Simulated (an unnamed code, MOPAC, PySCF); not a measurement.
Bonds to the group Y in Y-Bi(OH)2. Isolated molecules, 0 K electronic values unless said otherwise. Each species was relaxed from one start; no search for lower structures was made at this level. In the def2 sets, heavy atoms carry core potentials. Strings in code marks are SMILES.

Quantity: electronic energy of homolysis of the metal–ligand bond (relaxed doublet parts, no counterpoise, zero-point or spin–orbit term), in kcal/mol. HF references are unrestricted for open shells and restricted for singlets. Semi-empirical values (MOPAC) are differences of heats of formation.

Level 1: B3LYP-D3(BJ)/def2-TZVP // PBE0-D3(BJ)/def2-SVP (unnamed code)
Level 2: PBE-D3(BJ)/def2-TZVP // PBE0-D3(BJ)/def2-SVP (unnamed code)
Level 3: HF/6-31G* (LANL2DZ on Bi) // PBE0-D3(BJ)/def2-SVP (PySCF)
Level 4: PM3 // PBE0-D3(BJ)/def2-SVP (MOPAC)

```tsv
species	level 1	level 2	level 3	level 4
n-butyl: `CCC[CH2][Bi]([OH])[OH]`	52.0	54.6	30.0	13.3
trifluoromethyl: `[OH][Bi]([OH])[C](F)(F)F` (H–O–Bi–O torsion 59°, O–Bi–O–H torsion -57°)	52.7	54.8	27.6	-1.33
2,2,2-trifluoroethyl: `[OH][Bi]([CH2]C(F)(F)F)[OH]`	57.1	59.6	33.9	14.6
```
